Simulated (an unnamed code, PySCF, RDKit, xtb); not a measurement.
**C3H10N2: ranking a sample of isomers**

Which of a sample of isomers of C3H10N2 is the most stable in the gas at 298.15 K, and what are its properties? The sample is small against all isomers, and the most stable one of this formula need not be in it.

Plan: many cheap relaxations first (GFN2-xTB), then density-functional screening, relaxation at PBE0-D3(BJ)/def2-SVP, vibrations (at GFN2-xTB) and a final energy. The numbers are computed, not measured.

## 1. Drawing up candidates

Isomers were taken from a list of plausible structures; this is a sample, not all of them. That gives 4 candidates.

```csv
label,SMILES,spin
c055,C[C@H](N)CN,singlet
c239,CNCCN,singlet
c307,CNN(C)C,singlet
c957,CC(C)NN,singlet
```

Candidates are built by distance geometry, with a force field where one applies, in up to four conformers (letters a to d).

## 2. Cheap relaxation of all starts

All 11 starts are relaxed the same way. One of them, c239a (taken from a list of plausible isomers, embedded by distance geometry and MMFF94), in full:

Input file start.xyz:

```xyz
15
c239a
C     -0.987464     1.106153     2.871580
C     -0.163780    -0.439312     1.229754
C     -0.891067    -0.039004    -0.031838
N     -0.967910    -0.253643     2.435203
N     -2.252479    -0.510118    -0.124105
H     -1.597897     1.192898     3.733747
H      0.072305     1.422594     3.214415
H     -1.277281     1.823451     2.116850
H     -1.903267    -0.498485     2.105817
H      0.827210     0.034485     1.312511
H      0.063686    -1.548177     1.147321
H     -0.879591     1.060111    -0.112168
H     -0.273756    -0.389882    -0.941841
H     -2.662276    -0.291850    -1.056423
H     -2.245761    -1.525338    -0.070466
```

Started as:

```bash
$ xtb start.xyz --gfn 2 --opt
```

Standard output (excerpt; [...] marks lines left out):

```text
* xtb version 6.7.1
[...]
          :  # basis functions                  30          :
[...]
          :  # electrons                        32          :
[...]
          :  Hamiltonian                  GFN2-xTB          :
[...]
          :  net charge                          0          :
          :  unpaired electrons                  0          :
[...]
   *** convergence criteria satisfied after 9 iterations ***
[...]
   *** GEOMETRY OPTIMIZATION CONVERGED AFTER 10 ITERATIONS ***
[...]
   *** convergence criteria satisfied after 3 iterations ***
[...]
         ::                     SUMMARY                     ::
         :::::::::::::::::::::::::::::::::::::::::::::::::::::
         :: total energy             -17.338165277912 Eh    ::
         :: gradient norm              0.000541404458 Eh/a0 ::
         :: HOMO-LUMO gap             10.428198713736 eV    ::
         ::.................................................::
         :: SCC energy               -17.552563722627 Eh    ::
         :: -> isotropic ES            0.019104033921 Eh    ::
         :: -> anisotropic ES          0.004865768817 Eh    ::
         :: -> anisotropic XC          0.016662968432 Eh    ::
         :: -> dispersion             -0.007706994545 Eh    ::
         :: repulsion energy           0.214398444716 Eh    ::
         :: add. restraining           0.000000000000 Eh    ::
         :: total charge               0.000000000000 e     ::
         :::::::::::::::::::::::::::::::::::::::::::::::::::::
[...]
        16        2.0000           -0.3452861              -9.3957 (HOMO)
        17                          0.0379432               1.0325 (LUMO)
[...]
     #   Z          covCN         q      C6AA      α(0)
     1   6          3.690    -0.027    21.246     6.597
     2   6          3.743     0.006    20.553     6.468
     3   6          3.729     0.017    20.377     6.444
     4   7          2.676    -0.255    26.634     7.665
     5   7          2.630    -0.342    28.806     7.971
     6   1          0.925     0.038     2.481     2.463
     7   1          0.924     0.035     2.518     2.481
     8   1          0.923     0.013     2.847     2.638
     9   1          0.860     0.151     1.397     1.851
    10   1          0.924     0.033     2.549     2.497
    11   1          0.924     0.033     2.539     2.492
    12   1          0.924     0.031     2.568     2.506
    13   1          0.923    -0.002     3.085     2.747
    14   1          0.860     0.134     1.517     1.929
[...]
     #   Z sym  total        # sym  WBO       # sym  WBO       # sym  WBO
 ---------------------------------------------------------------------------
     1   6      3.989 --     4      1.027     6      0.984     7      0.983
                             8      0.975
     2   6      3.991 --     4      1.024     3      0.987    10      0.973
                            11      0.972
     3   6      3.986 --     5      1.025     2      0.987    12      0.974
                            13      0.969
     4   7      3.071 --     1      1.027     2      1.024     9      0.950
     5   7      3.005 --     3      1.025    14      0.969    15      0.968
     6   1      0.999 --     1      0.984
     7   1      0.999 --     1      0.983
     8   1      1.000 --     1      0.975
     9   1      0.977 --     4      0.950
    10   1      0.999 --     2      0.973
[...]
molecular dipole:
                 x           y           z       tot (Debye)
 q only:       -0.014      -0.005      -0.189
   full:       -0.032       0.052      -0.785       2.002
molecular quadrupole (traceless):
[...]
          | TOTAL ENERGY              -17.338165277912 Eh   |
          | GRADIENT NORM               0.000541404458 Eh/α |
          | HOMO-LUMO GAP              10.428198713736 eV   |
           -------------------------------------------------
[...]
```

## 3. What the search left

11 of the 11 relaxations converged. 11 distinct structures remain:

```csv
label,start,SMILES after,spin,energy (kcal/mol)
c055b,drawn,C[C@H](N)CN,singlet,0.0
c055c,drawn,C[C@H](N)CN,singlet,0.5
c239a,drawn,CNCCN,singlet,0.6
c239b,drawn,CNCCN,singlet,0.7
c239c,drawn,CNCCN,singlet,0.8
c055a,drawn,C[C@H](N)CN,singlet,1.4
c239d,drawn,CNCCN,singlet,1.5
c307a,drawn,CNN(C)C,singlet,6.9
c307b,drawn,CNN(C)C,singlet,7.5
c957b,drawn,CC(C)NN,singlet,10.9
c957a,drawn,CC(C)NN,singlet,13.1
```

## 4. Second filter: single points

A choice of the minima (the low ones first, few conformers of a pattern, up to a cap) and the lowest that fell apart get a single point at r2SCAN-D4/def2-SVP on the tight-binding geometry, and one at HF/STO-3G for comparison. The lowest singlets are also tried as triplets at the same geometry (label ending in t). Within 30 kcal/mol but not screened, among others: c239c, c055a, c239d. The first, c055b:

Input file input.yaml:

```yaml
basis:
  gaussian: {orbitals: def2-SVP}
crystal:
  periodic: [false, false, false]
  atoms:
    - {symbol: C, position_ang: [-1.018774, -0.752751, -0.359470]}
    - {symbol: C, position_ang: [-0.133311, -0.588200, 0.874485]}
    - {symbol: C, position_ang: [-0.091416, 0.878178, 1.358870]}
    - {symbol: "N", position_ang: [-0.592658, -1.505570, 1.903041]}
    - {symbol: "N", position_ang: [-1.383004, 1.269795, 1.905579]}
    - {symbol: H, position_ang: [-0.977803, -1.785032, -0.694553]}
    - {symbol: H, position_ang: [-2.053179, -0.516930, -0.121804]}
    - {symbol: H, position_ang: [-0.679952, -0.104980, -1.164460]}
    - {symbol: H, position_ang: [0.891406, -0.877893, 0.608245]}
    - {symbol: H, position_ang: [0.026320, -1.463956, 2.706170]}
    - {symbol: H, position_ang: [-1.508512, -1.200576, 2.219549]}
    - {symbol: H, position_ang: [0.250478, 1.521688, 0.530767]}
    - {symbol: H, position_ang: [0.641470, 0.958634, 2.168437]}
    - {symbol: H, position_ang: [-2.074691, 1.317669, 1.164981]}
    - {symbol: H, position_ang: [-1.322067, 2.190874, 2.325049]}
magnetization: {spin_polarized: false, initial_magnetization: 0}
hamiltonian: {xc: r2scan, dispersion: d4}
scf: {lower_state_search: "off"}
```

Started as:

```bash
$ dft run input.yaml --threads 2 --pin off --max-ram 4350MiB --events-out events.jsonl --progress --plain --runs-dir runs
```

Standard output (excerpt; [...] marks lines left out):

```text
Warning: RAYON_NUM_THREADS=2 ignored (pool sized by the plan → 2); use --threads N
Functional definition: r2SCAN
  name "r2SCAN"
[...]
1398 factors; their error is unknown
[...]
mean field -6245.55576818 eV, -229.5199410909 hartree, gradient 5.5e-6 eV, S^2 0.000000; 0 other end points of the search recorded, 0 dependent functions left out
reference -6245.55577843 eV, -229.5199414675 hartree; 21, 21 occupied and 99, 99 virtual orbitals, 1398 factors
Total energy: -6245.62786955 eV, -229.5225907672 hartree
Checks for a lower state left out: stability, starts, cluster_reference, orbital_swaps, neighbouring_geometries, increment
```

Wall time 2.4 s (2 threads of Arm Neoverse V1, shared host); peak memory 0.14 GiB.

Relative energies in kcal/mol, each column from its lowest structure that stays in one piece:

```csv
label,SMILES,spin,GFN2-xTB,HF/STO-3G,r2SCAN-D4/def2-SVP
c055b,C[C@H](N)CN,singlet,0.0,0.0,0.0
c055c,C[C@H](N)CN,singlet,0.5,1.7,0.2
c239a,CNCCN,singlet,0.6,2.6,7.7
c239b,CNCCN,singlet,0.7,3.1,8.5
c957b,CC(C)NN,singlet,10.9,9.0,17.9
c957a,CC(C)NN,singlet,13.1,9.2,23.3
c307a,CNN(C)C,singlet,6.9,11.9,28.5
c307b,CNN(C)C,singlet,7.5,13.6,30.7
c055bt,C[C@H](N)CN,triplet,–,–,145.3
c239at,CNCCN,triplet,–,–,150.0
```

Measured from c055b, GFN2-xTB misplaces c307b by 23 kcal/mol against r2SCAN-D4/def2-SVP, so minima dropped on its energies alone could hide the lowest isomer.

## 5. Refinement at PBE0-D3(BJ)/def2-SVP

3 candidates are relaxed at PBE0-D3(BJ)/def2-SVP (chosen among the lowest in one piece, one conformer a pattern). The first, c055b:

input.yaml, as its differences from that of step 4:

```diff
@@ -1,3 +1 @@
-basis:
-  gaussian: {orbitals: def2-SVP}
 crystal:
@@ -8,3 +6,3 @@
     - {symbol: C, position_ang: [-0.091416, 0.878178, 1.358870]}
-    - {symbol: "N", position_ang: [-0.592658, -1.505570, 1.903041]}
+    - {symbol: N, position_ang: [-0.592658, -1.505570, 1.903041]}
     - {symbol: "N", position_ang: [-1.383004, 1.269795, 1.905579]}
@@ -20,4 +18,11 @@
     - {symbol: H, position_ang: [-1.322067, 2.190874, 2.325049]}
-magnetization: {spin_polarized: false, initial_magnetization: 0}
-hamiltonian: {xc: r2scan, dispersion: d4}
-scf: {lower_state_search: "off"}
+basis:
+  gaussian:
+    orbitals: def2-SVP
+hamiltonian:
+  xc: {name: PBE0}
+  dispersion: d3bj
+scf:
+  lower_state_search: off
+relax:
+  f_tol: 0.006
```

Started as:

```bash
$ dft run input.yaml --threads 2 --pin off --max-ram 4350MiB --events-out events.jsonl --progress --plain --runs-dir runs
```

Standard output (excerpt; [...] marks lines left out):

```text
Warning: RAYON_NUM_THREADS=2 ignored (pool sized by the plan → 2); use --threads N
[...]
Functional definition: PBE0
  name "PBE0"
[...]
1374 factors; integrals over basis functions are off by at most 3.8e-4 eV
[...]
mean field -6242.08798906 eV, -229.3925025589 hartree, gradient 7.8e-6 eV, S^2 0.000000; 0 other end points of the search recorded, 0 dependent functions left out
[...]
reference -6242.08801620 eV, -229.3925035560 hartree; 21, 21 occupied and 99, 99 virtual orbitals, 1374 factors
relax step   1: F+E_penalty+E_count = -6242.34530591 eV  Δ(F+E_penalty+E_count) = +0.000e0 eV  max|allowed force component| = 6.339e-1 eV/Å  Δτ_max = 0.0000 Å  (15 SCF iters, accepted)
[...]
relax step   7: F+E_penalty+E_count = -6242.39093481 eV  Δ(F+E_penalty+E_count) = -1.648e-4 eV  max|allowed force component| = 8.792e-3 eV/Å  Δτ_max = 0.0126 Å  (13 SCF iters, accepted)
[...]
Atom 6 at    -2.074273    -0.539412    -0.119891 Å, force     0.000971     0.000516     0.000417 eV/Å
Atom 7 at    -0.702100    -0.102341    -1.175957 Å, force    -0.000066     0.000260     0.000558 eV/Å
Atom 8 at     0.889430    -0.863632     0.598986 Å, force    -0.000574    -0.000981     0.000321 eV/Å
Atom 9 at     0.100685    -1.536929     2.665002 Å, force     0.001275    -0.000607     0.001034 eV/Å
Atom 10 at    -1.427945    -1.118937     2.325572 Å, force    -0.001157     0.001005    -0.000074 eV/Å
Atom 11 at     0.301123     1.510679     0.558025 Å, force    -0.001390     0.000393    -0.000546 eV/Å
Atom 12 at     0.583084     0.929633     2.207518 Å, force    -0.000283     0.000233     0.000518 eV/Å
Atom 13 at    -2.043349     1.494149     1.049694 Å, force     0.000035     0.000310     0.000723 eV/Å
Atom 14 at    -1.370070     2.115773     2.395710 Å, force    -0.000093     0.001330     0.000721 eV/Å
Dipole moment:     0.084646     0.498500     0.031619 e Å
Checks for a lower state left out: stability, starts, cluster_reference, orbital_swaps, neighbouring_geometries, increment
```

Wall time 22 s (2 threads of Arm Neoverse V1, shared host); peak memory 0.26 GiB.

Energy change by step (eV): 0.0000, -0.0344, -0.0425, -0.0428, -0.0453, -0.0455, -0.0456, -0.0456.

After the run. Bond lengths: C1–C2 1.524 Å, C2–C3 1.537 Å, C2–N4 1.453 Å, C3–N5 1.452 Å, C1–H6 1.099 Å, C1–H7 1.103 Å, C1–H8 1.101 Å, C2–H9 1.105 Å, N4–H10 1.019 Å, N4–H11 1.022 Å, C3–H12 1.111 Å, C3–H13 1.103 Å, N5–H14 1.017 Å, N5–H15 1.016 Å. Some angles: C1–C2–C3 111.6°, C1–C2–N4 109.3°, C3–C2–N4 112.9°, C2–C3–N5 110.7°, C1–C2–H9 107.8°, C3–C2–H9 107.1°, N4–C2–H9 108.0°, C2–C1–H6 110.0°, C2–C1–H7 110.7°, C2–C1–H8 111.8°.

## 6. The relaxed candidates

```csv
label,spin,r2SCAN-D4/def2-SVP (kcal/mol),"PBE0-D3(BJ)/def2-SVP, relaxed (kcal/mol)",time
c055b,singlet,0.0,0.0,22 s
c239a,singlet,7.7,7.6,19 s
c957b,singlet,17.9,17.8,17 s
```

c055b: Bond lengths: C1–C2 1.524 Å, C2–C3 1.537 Å, C2–N4 1.453 Å, C3–N5 1.452 Å, C1–H6 1.099 Å, C1–H7 1.103 Å, C1–H8 1.101 Å, C2–H9 1.105 Å, N4–H10 1.019 Å, N4–H11 1.022 Å, C3–H12 1.111 Å, C3–H13 1.103 Å, N5–H14 1.017 Å, N5–H15 1.016 Å. Some angles: C1–C2–C3 111.6°, C1–C2–N4 109.3°, C3–C2–N4 112.9°, C2–C3–N5 110.7°, C1–C2–H9 107.8°, C3–C2–H9 107.1°, N4–C2–H9 108.0°, C2–C1–H6 110.0°, C2–C1–H7 110.7°, C2–C1–H8 111.8°.

c239a: Bond lengths: C2–C3 1.529 Å, C1–N4 1.442 Å, C2–N4 1.444 Å, C3–N5 1.452 Å, C1–H6 1.101 Å, C1–H7 1.103 Å, C1–H8 1.112 Å, N4–H9 1.019 Å, C2–H10 1.104 Å, C2–H11 1.107 Å, C3–H12 1.103 Å, C3–H13 1.111 Å, N5–H14 1.017 Å, N5–H15 1.019 Å. Some angles: C2–C3–N5 109.5°, C3–C2–N4 114.9°, C1–N4–C2 114.8°, C2–C3–H12 109.3°, C2–C3–H13 109.1°, N5–C3–H12 108.1°, N5–C3–H13 114.7°, C3–C2–H10 109.7°, C3–C2–H11 108.2°, N4–C2–H10 109.2°.

c957b: Bond lengths: C1–C2 1.519 Å, C2–C3 1.521 Å, C2–N4 1.453 Å, N4–N5 1.397 Å, C1–H6 1.100 Å, C1–H7 1.101 Å, C1–H8 1.102 Å, C2–H9 1.118 Å, C3–H10 1.101 Å, C3–H11 1.100 Å, C3–H12 1.101 Å, N4–H13 1.017 Å, N5–H14 1.017 Å, N5–H15 1.026 Å. Some angles: C1–C2–C3 111.8°, C1–C2–N4 108.7°, C3–C2–N4 110.4°, C2–N4–N5 116.3°, C1–C2–H9 108.1°, C3–C2–H9 107.5°, N4–C2–H9 110.3°, C2–C1–H6 111.1°, C2–C1–H7 110.2°, C2–C1–H8 111.2°.

## 7. Are they minima? Harmonic frequencies

The lowest few in one piece go on as finalists. In this search the thermal terms come from GFN2-xTB at its own nearest minimum. The first, c055b:

Input file start.xyz:

```xyz
15
c055b
C     -1.020903    -0.764501    -0.355480
C     -0.144982    -0.595205     0.879499
C     -0.119073     0.864612     1.358913
N     -0.584150    -1.520345     1.910450
N     -1.429910     1.273238     1.830842
H     -0.983258    -1.805832    -0.703997
H     -2.074273    -0.539412    -0.119891
H     -0.702100    -0.102341    -1.175957
H      0.889430    -0.863632     0.598986
H      0.100685    -1.536929     2.665002
H     -1.427945    -1.118937     2.325572
H      0.301123     1.510679     0.558025
H      0.583084     0.929633     2.207518
H     -2.043349     1.494149     1.049694
H     -1.370070     2.115773     2.395710
```

Started as:

```bash
$ xtb start.xyz --gfn 2 --ohess tight
```

Standard output (excerpt; [...] marks lines left out):

```text
* xtb version 6.7.1
[...]
          :  # basis functions                  30          :
[...]
          :  # electrons                        32          :
[...]
          :  Hamiltonian                  GFN2-xTB          :
[...]
          :  net charge                          0          :
          :  unpaired electrons                  0          :
[...]
   *** convergence criteria satisfied after 9 iterations ***
[...]
   *** GEOMETRY OPTIMIZATION CONVERGED AFTER 11 ITERATIONS ***
[...]
   *** convergence criteria satisfied after 3 iterations ***
[...]
         ::                     SUMMARY                     ::
         :::::::::::::::::::::::::::::::::::::::::::::::::::::
         :: total energy             -17.339119688715 Eh    ::
         :: gradient norm              0.000371219434 Eh/a0 ::
         :: HOMO-LUMO gap             10.612521545138 eV    ::
         ::.................................................::
         :: SCC energy               -17.558753366628 Eh    ::
         :: -> isotropic ES            0.022982408850 Eh    ::
         :: -> anisotropic ES          0.004714433474 Eh    ::
         :: -> anisotropic XC          0.015943553432 Eh    ::
         :: -> dispersion             -0.007955344500 Eh    ::
         :: repulsion energy           0.219633677913 Eh    ::
         :: add. restraining           0.000000000000 Eh    ::
         :: total charge              -0.000000000000 e     ::
         :::::::::::::::::::::::::::::::::::::::::::::::::::::
[...]
        16        2.0000           -0.3565101              -9.7011 (HOMO)
        17                          0.0334929               0.9114 (LUMO)
[...]
molecular dipole:
                 x           y           z       tot (Debye)
 q only:       -0.048       0.242      -0.077
   full:        0.038       0.886      -0.125       2.275
molecular quadrupole (traceless):
[...]
          | TOTAL ENERGY              -17.339119688715 Eh   |
          | TOTAL ENTHALPY            -17.195801106320 Eh   |
          | TOTAL FREE ENERGY         -17.233202298090 Eh   |
          | GRADIENT NORM               0.000371213743 Eh/α |
[...]
```

## 8. Thermal terms of the finalists

As xtb prints them, at 298.15 K, with its own treatment of low modes:

```csv
label,SMILES,spin,lowest mode (cm⁻¹),zero-point (kcal/mol),G − E (kcal/mol)
c055b,C[C@H](N)CN,singlet,103,85.1,66.5
c239a,CNCCN,singlet,78,84.9,66.1
c957b,CC(C)NN,singlet,100,84.5,65.8
```

## 9. Energies at the top level

Each finalist gets a single point at CCSD(T)/def2-SVP + MP2/def2-TZVPP - MP2/def2-SVP.

c055b, CCSD(T)/def2-SVP:

Input file input.yaml:

```yaml
crystal:
  periodic: [false, false, false]
  atoms:
    - {symbol: C, position_ang: [-1.020903, -0.764501, -0.355480]}
    - {symbol: C, position_ang: [-0.144982, -0.595205, 0.879499]}
    - {symbol: C, position_ang: [-0.119073, 0.864612, 1.358913]}
    - {symbol: N, position_ang: [-0.584150, -1.520345, 1.910450]}
    - {symbol: "N", position_ang: [-1.429910, 1.273238, 1.830842]}
    - {symbol: H, position_ang: [-0.983258, -1.805832, -0.703997]}
    - {symbol: H, position_ang: [-2.074273, -0.539412, -0.119891]}
    - {symbol: H, position_ang: [-0.702100, -0.102341, -1.175957]}
    - {symbol: H, position_ang: [0.889430, -0.863632, 0.598986]}
    - {symbol: H, position_ang: [0.100685, -1.536929, 2.665002]}
    - {symbol: H, position_ang: [-1.427945, -1.118937, 2.325572]}
    - {symbol: H, position_ang: [0.301123, 1.510679, 0.558025]}
    - {symbol: H, position_ang: [0.583084, 0.929633, 2.207518]}
    - {symbol: H, position_ang: [-2.043349, 1.494149, 1.049694]}
    - {symbol: H, position_ang: [-1.370070, 2.115773, 2.395710]}
basis:
  gaussian:
    orbitals: def2-SVP
correlation:
  method: ccsd_t
  frozen_orbitals: {C: 1, "N": 1, H: 0}
```

Started as:

```bash
$ dft run input.yaml --threads 2 --pin off --max-ram 4350MiB --events-out events.jsonl --progress --plain --runs-dir runs
```

Standard output (excerpt; [...] marks lines left out):

```text
Warning: RAYON_NUM_THREADS=2 ignored (pool sized by the plan → 2); use --threads N
Functional definition: HF
  name "HF"
[...]
1248 factors; integrals over basis functions are off by at most 1.5e-3 eV
[...]
mean field -6208.15910392 eV, -228.1456390278 hartree, gradient 1.8e-6 eV, S^2 0.000000; 0 other end points of the search recorded, 0 dependent functions left out
5 core orbitals not correlated: weight in the atoms' cores, before any rotation towards them, 1.000 or more for the frozen orbitals, at most 0.000 for the correlated occupied ones
reference -6208.15910392 eV, -228.1456390278 hartree; 16, 16 occupied and 99, 99 virtual orbitals, 1248 factors
second order -21.26335321 eV of doubles, -0.00000000 eV of singles
cycle   1  -22.29709008 eV  change    -1.0e0 eV  update   8.5e-2
[...]
cycle   8  -22.92026865 eV  change    2.0e-5 eV  update   4.0e-5
perturbative correction -0.64937672 eV, -0.0238641543 hartree
Total energy: -6231.72874929 eV, -229.0118075191 hartree
```

It took 19 s on 2 threads of Arm Neoverse V1, shared host; peak memory 0.74 GiB.

## 10. c055b at MP2/def2-TZVPP

input.yaml, as its differences from that of step 9:

```diff
@@ -7,3 +7,3 @@
     - {symbol: N, position_ang: [-0.584150, -1.520345, 1.910450]}
-    - {symbol: "N", position_ang: [-1.429910, 1.273238, 1.830842]}
+    - {symbol: N, position_ang: [-1.429910, 1.273238, 1.830842]}
     - {symbol: H, position_ang: [-0.983258, -1.805832, -0.703997]}
@@ -19,6 +19,3 @@
 basis:
-  gaussian:
-    orbitals: def2-SVP
-correlation:
-  method: ccsd_t
-  frozen_orbitals: {C: 1, "N": 1, H: 0}
+  gaussian: {orbitals: def2-TZVPP}
+correlation: {method: mp2, frozen_orbitals: {C: 1, "N": 1, H: 0}}
```

Started as:

```bash
$ dft run input.yaml --threads 2 --pin off --max-ram 4350MiB --events-out events.jsonl --progress --plain --runs-dir runs
```

Standard output:

```text
Warning: RAYON_NUM_THREADS=2 ignored (pool sized by the plan → 2); use --threads N
Functional definition: HF
  name "HF"
  exchange = exact_x
  correlation = 0
1720 factors; integrals over basis functions are off by at most 9.7e-4 eV
mean field evaluation 1: about -6209.9129 eV, gradient 4.6e1 eV
mean field evaluation 2: about -6210.1466 eV, gradient 4.6e1 eV
mean field evaluation 4: about -6215.1346 eV, gradient 4.5e0 eV
mean field evaluation 8: about -6215.2047 eV, gradient 2.3e-1 eV
mean field -6215.20493236 eV, -228.4045684470 hartree, gradient 2.0e-6 eV, S^2 0.000000; 0 other end points of the search recorded, 0 dependent functions left out
5 core orbitals not correlated: weight in the atoms' cores, before any rotation towards them, 1.000 or more for the frozen orbitals, at most 0.000 for the correlated occupied ones
reference -6215.20493236 eV, -228.4045684470 hartree; 16, 16 occupied and 274, 274 virtual orbitals, 1720 factors
second order -26.24367335 eV of doubles, -0.00000000 eV of singles
Total energy: -6241.44860571 eV, -229.3690056540 hartree
```

Run time: 9 s. Hardware: 2 threads of Arm Neoverse V1, shared host; peak memory 0.87 GiB.

(Continued in part 2 of 2.)
